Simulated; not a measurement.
This script for a single point in a Gaussian basis of C₅H₁₀, SMILES C=CC(C)C with the Python package of the program (0.2.0) holds a mistake.

Script `c5h10.py`:
```python
# -*- coding: utf-8 -*-
"""Single point of C5H10 in a Gaussian basis."""

from pathlib import Path
import warnings

import dft as az
from ase import Atoms


def main():
    warnings.simplefilter("ignore", az.DeckWarning)

    atoms = Atoms(["C", "C", "C", "C", "C", "H", "H", "H", "H", "H", "H", "H", "H", "H", "H"], positions=[
        (-1.6854, 0.606, 1.1528),
        (-0.539, -0.1012, 1.1252),
        (0.566, -0.026, 0.1355),
        (0.756, -1.4073, -0.5632),
        (0.3928, 1.0817, -0.916),
        (-2.4505, 0.4264, 1.9051),
        (-1.911, 1.2714, 0.3589),
        (-0.3729, -0.815, 1.8947),
        (1.4903, 0.177, 0.6804),
        (0.9634, -2.2138, 0.1703),
        (1.6006, -1.3452, -1.2448),
        (-0.1328, -1.6923, -1.1222),
        (0.3663, 2.0669, -0.4304),
        (-0.4266, 0.897, -1.5804),
        (1.3089, 1.1243, -1.6041),
    ])
    system = az.Crystal.molecule_from_ase(atoms)

    base = (
        system.calculation()
        .basis(gaussian="def2-TZVP")
        .correlation("mp2")
        .occupations("fermi_dirac", width=0.1)
        .orbitals()
    )
    outcome = base.run(threads=1, runs_dir="c5h10_runs")
    r = outcome.report

    print("reference energy %16.6f eV" % r["reference_energy_ev"])
    print("total energy     %16.6f eV" % r["free_energy_ev"])
    print("occupied orbitals outside the frozen core (up, down):", r["n_occupied"], " frozen:", r["n_frozen"], " virtual:", r["n_virtual"])

    print("correlation energy", round(r["free_energy_ev"] - r["reference_energy_ev"], 5), "eV")
    cluster = r["correlation"].get("coupled_cluster")
    if cluster:
        print("cycles", cluster["cycles"], " T1 diagnostic", round(cluster["t1_diagnostic"], 4), " largest double", round(cluster["largest_double"], 4))

    lines = Path(r["orbitals_path"]).read_text().splitlines()
    field_of = lambda key: [line.split("=")[1].strip() for line in lines if line.startswith(key)]
    orbitals = [(27.211386 * float(e), s, float(n)) for e, s, n in zip(field_of("Ene="), field_of("Spin="), field_of("Occup="))]
    homo = max(e for e, _, n in orbitals if n > 0.5)
    lumo = min(e for e, _, n in orbitals if n < 0.5)
    for e, spin, n in sorted(orbitals):
        if homo - 15 < e < lumo + 5:
            print(f"{spin:6s} {e:10.3f} eV  occupation {n:.0f}")


if __name__ == "__main__":
    main()
```

Output of `python c5h10.py`:
```text
Traceback (most recent call last):
  File "c5h10.py", line 63, in <module>
    main()
    ~~~~^^
  File "c5h10.py", line 40, in main
    outcome = base.run(threads=1, runs_dir="c5h10_runs")
  ...
dft.RefusalError: invalid value for `basis.gaussian`: such a run doesn't read scf.occupations; remove what it names
```
(Library frames cut from the traceback.)

Find the fault and give the corrected script.

The fault: in this program a Gaussian-basis run takes no smearing. The change:

```diff
--- before
+++ after
@@ -36,3 +36,2 @@
         .correlation("mp2")
-        .occupations("fermi_dirac", width=0.1)
         .orbitals()
```

After the fix:

`python c5h10.py` gives:
```text
reference energy     -5311.822258 eV
total energy         -5334.487031 eV
occupied orbitals outside the frozen core (up, down): [15, 15]  frozen: 5  virtual: [195, 195]
correlation energy -22.66477 eV
Alpha     -22.956 eV  occupation 2
Alpha     -19.928 eV  occupation 2
Alpha     -17.759 eV  occupation 2
Alpha     -16.480 eV  occupation 2
Alpha     -16.400 eV  occupation 2
Alpha     -15.177 eV  occupation 2
Alpha     -14.472 eV  occupation 2
Alpha     -14.169 eV  occupation 2
Alpha     -13.354 eV  occupation 2
Alpha     -12.791 eV  occupation 2
Alpha     -12.694 eV  occupation 2
Alpha      -9.614 eV  occupation 2
Alpha       3.635 eV  occupation 0
Alpha       4.253 eV  occupation 0
Alpha       4.641 eV  occupation 0
Alpha       5.021 eV  occupation 0
Alpha       5.194 eV  occupation 0
Alpha       5.673 eV  occupation 0
Alpha       5.827 eV  occupation 0
Alpha       6.222 eV  occupation 0
Alpha       6.454 eV  occupation 0
Alpha       7.023 eV  occupation 0
Alpha       7.225 eV  occupation 0
Alpha       7.434 eV  occupation 0
Alpha       8.165 eV  occupation 0
```

Notes:
- Total energies depend on the basis set; only differences at equal settings carry meaning.
- The geometry is a force-field or estimated start, not a minimum of this method, and the basis set is short of its limit.
- Alpha marks a spatial orbital of a restricted run, filled by both spins.
- Levels such as HOMO and LUMO are orbital energies: in Hartree-Fock the gap is too wide and the LUMO hangs on the basis.
- Inner cores stay frozen, so this is valence correlation.
- Run time: 9.5 s on 1 thread of Arm Neoverse V2, with other jobs on the host, peak memory 0.55 GiB.
